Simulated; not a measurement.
Results of revPBE (plane waves, PAW) for zinc-blende MgS (metastable phase).

Settings: plane-wave cutoff 520 eV, scalar-relativistic PAW data made under PBE.

Computed at the level's own relaxed cell.

Task: Estimate the equilibrium volume per atom and lattice constant a that the calculation returns.

Result: 
- equilibrium volume per atom = 23.68 Å³/atom
- lattice constant a = 5.743 Å

Note: the volume lies 7 % above that of the published cell.

The result took very roughly 40 core-seconds.
